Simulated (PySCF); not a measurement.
Gas-phase reaction: C4H8 (1-butene) + 2 CH3 → 2 C3H7 (n-propyl)

Computed with PySCF and rigid-rotor harmonic-oscillator thermochemistry at 1 bar. 'Table' is the NASA 1993 thermochemical table (part measured, part estimated). S°(298 K) at PBE0/def2-TZVP differs from the NASA 1993 table for C4H8 (1-butene) (-15 J/mol/K); whether the harmonic model or the table's entry is off was not settled. † marks an energy on the PBE0/def2-TZVP geometry and frequencies; other levels use their own. MP2 freezes the core. Open shells (unrestricted): CH3 (multiplicity 2), C3H7 (n-propyl) (multiplicity 2); the rest are closed-shell singlets. B3LYP is the form with VWN-RPA correlation. No R ln 2 is added for the mirror-image form of C3H7 (n-propyl). MP2 isn't extrapolated to the basis-set limit; its ΔH°(298 K) is -100.9 kJ in def2-SVP and -91.4 kJ in def2-TZVPP. The harmonic model lacks anharmonicity and excited electronic states, which grow with temperature; levels with a mode under 35 cm⁻¹ are left out. Internal rotation in C4H8 (1-butene), C3H7 (n-propyl) is treated as a harmonic vibration of one conformer, which makes the entropy rough. The table's entry may be an old estimate for C3H7 (n-propyl) (not checked at source).

```csv
level,"ΔH°(298 K), kJ",minus table,"ΔG°(2000 K), kJ"
table,-92.3,-,149.9
B3LYP/def2-TZVP†,-86.2,6.1,120.6
MP2/def2-SVP†,-100.9,-8.6,105.8
PBE/def2-SVP,-121.6,-29.3,92.7
PBE/def2-TZVP†,-105.8,-13.5,100.9
PBE0/def2-QZVP†,-111.5,-19.2,95.2
PBE0/def2-SVP†,-127.0,-34.7,79.7
ωB97M-V/def2-TZVP†,-99.0,-6.7,107.7
ωB97X-V/def2-TZVP†,-109.7,-17.4,97.0
```
